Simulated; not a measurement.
A nudged elastic band was laid between two geometries of C₅H₉Cl (15 atoms, charge 0, multiplicity 1).

Computed with an electronic-structure code, RKS B3LYP/STO-3G.

```
movable images  : 7
climbing image  : yes
spring          : 5.0 eV/Å²
optimiser       : quadratic models (default)
start path      : through a guess of the saddle point
force threshold : 0.03 eV/Å
iteration limit : 10
end points      : relaxed
```

First end point:

```xyz
15
Properties=species:S:1:pos:R:3
C -1.919 0.317 1.313
C -1.364 0.265 0.096
C -0.370 -0.816 -0.332
Cl -1.200 -1.915 -1.609
C 0.948 -0.247 -0.955
C 1.773 0.558 0.093
H -2.625 1.109 1.591
H -1.691 -0.427 2.087
H -1.607 1.016 -0.670
H -0.141 -1.489 0.518
H 0.689 0.399 -1.811
H 1.548 -1.091 -1.337
H 2.058 -0.084 0.940
H 2.690 0.947 -0.373
H 1.189 1.407 0.479
```

Last end point:

```xyz
15
Properties=species:S:1:pos:R:3
C -1.949 0.432 1.238
C -1.356 0.314 0.044
C -0.386 -0.816 -0.307
Cl -1.214 -1.943 -1.561
C 0.968 -0.318 -0.914
C 1.789 0.504 0.123
H -2.637 1.257 1.460
H -1.774 -0.289 2.047
H -1.547 1.041 -0.759
H -0.204 -1.458 0.577
H 0.755 0.300 -1.804
H 1.549 -1.196 -1.243
H 2.733 0.842 -0.331
H 1.225 1.389 0.455
H 2.027 -0.110 1.005
```

(1) What changes between the two ends?

(2) Give the energies along the band, and the barrier.

(3) What is the geometry of the highest image?

The band took 8 iterations and roughly 120 core-seconds.

Answers

(1) No bond is made or broken. The dihedral C3–C5–C6–H15 goes from -60 to 60°. The two ends are copies of one structure, up to a mirror image or an exchange of like atoms.

(2) The forces met the threshold. The highest image is number 4 of 0 to 8, 0.114 eV above the ends, which have the same energy within 2 meV. Another band between the same ends (7 images) ends at a top of the same energy, where a vibrational analysis finds 1 clearly imaginary mode. Limits of this set-up: minimal basis.

```csv
image,path coordinate (Å),energy (eV),dihedral C3–C5–C6–H15 (°)
0,0.00,0.000,-60
1,0.46,0.013,-48
2,0.92,0.051,-32
3,1.37,0.095,-16
4,1.83,0.114,0
5,2.30,0.094,17
6,2.77,0.050,33
7,3.24,0.012,49
8,3.71,0.000,60
```

(3) 
```xyz
15
Properties=species:S:1:pos:R:3
C -1.926 0.390 1.270
C -1.362 0.290 0.060
C -0.387 -0.823 -0.325
Cl -1.213 -1.927 -1.601
C 0.959 -0.298 -0.929
C 1.782 0.535 0.116
H -2.616 1.205 1.519
H -1.721 -0.336 2.067
H -1.580 1.023 -0.730
H -0.192 -1.485 0.542
H 0.728 0.314 -1.816
H 1.543 -1.169 -1.271
H 2.766 0.076 0.291
H 1.941 1.562 -0.244
H 1.255 0.593 1.080
```

Run time: 120 s on 1 thread of Intel(R) Xeon(R) 6975P-C (Granite Rapids) (shared host), peak memory 0.13 GiB.
